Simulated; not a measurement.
Program: an electronic-structure code.

The input (input.yaml):

```yaml
crystal:
  periodic: [false, false, false]
  atoms:
    - { symbol: B, position_ang: [0.12657, -0.035191, 0.300609] }
    - { symbol: H, position_ang: [-0.109619, -0.195103, 1.494234] }
    - { symbol: C, position_ang: [1.628516, 0.05476, -0.137112] }
    - { symbol: H, position_ang: [2.031817, -0.98273, -0.033726] }
    - { symbol: H, position_ang: [1.811126, 0.3787, -1.181301] }
    - { symbol: H, position_ang: [2.245542, 0.658123, 0.561908] }
    - { symbol: C, position_ang: [-1.099386, 0.014246, -0.674612] }
    - { symbol: H, position_ang: [-1.753784, -0.872899, -0.519556] }
    - { symbol: H, position_ang: [-1.745856, 0.874577, -0.383877] }
    - { symbol: H, position_ang: [-0.858524, 0.105417, -1.752369] }
basis:
  gaussian: { orbitals: def2-SVP }
hamiltonian:
  xc: pbe
  dispersion: d4
neb:
  order_check: false
  images: 5
  f_tol: 0.05
  max_iterations: 3
  final_atoms:
    - { symbol: H, position_ang: [-0.89312916, -0.84568486, -1.27629262] }
    - { symbol: H, position_ang: [-1.30993278, 0.89365611, -0.98647523] }
    - { symbol: H, position_ang: [-2.61049851, -0.3700426, -0.92665406] }
    - { symbol: C, position_ang: [-1.54317263, -0.15534183, -0.69157526] }
    - { symbol: H, position_ang: [2.92493148, 0.39210959, 0.68322274] }
    - { symbol: H, position_ang: [1.71758973, 1.01950015, -0.50461411] }
    - { symbol: H, position_ang: [2.12537433, -0.74288826, -0.47369946] }
    - { symbol: C, position_ang: [1.98591112, 0.16417625, 0.14479131] }
    - { symbol: H, position_ang: [1.17642317, -0.01295445, 0.88532867] }
    - { symbol: B, position_ang: [-1.29709476, -0.34263008, 0.82016602] }
  initial_path: idpp
```

Run as:

```bash
$ dft run input.yaml --threads 1 --pin off --max-ram 2048MiB --backend cpu --events-out ev --progress --plain --runs-dir out
```

Question: What does the program answer?

Answer: The input was rejected before any iteration.

```
Error: 6 input errors — fix all and re-run
  1. invalid value for `neb.final_atoms`: atom 0 is H but atom 0 of crystal.atoms is B — the final endpoint must list the same atoms in the same order
  2. invalid value for `neb.final_atoms`: atom 2 is H but atom 2 of crystal.atoms is C — the final endpoint must list the same atoms in the same order
  3. invalid value for `neb.final_atoms`: atom 3 is C but atom 3 of crystal.atoms is H — the final endpoint must list the same atoms in the same order
  4. invalid value for `neb.final_atoms`: atom 6 is H but atom 6 of crystal.atoms is C — the final endpoint must list the same atoms in the same order
  5. invalid value for `neb.final_atoms`: atom 7 is C but atom 7 of crystal.atoms is H — the final endpoint must list the same atoms in the same order
  6. invalid value for `neb.final_atoms`: atom 9 is B but atom 9 of crystal.atoms is H — the final endpoint must list the same atoms in the same order
```

Timing: the PBE-D4/def2-SVP path search behind this (10 atoms in its input) lasted 0.03 s of wall time on one thread of Arm Neoverse V1. The host was shared with other jobs. The program was a development build.
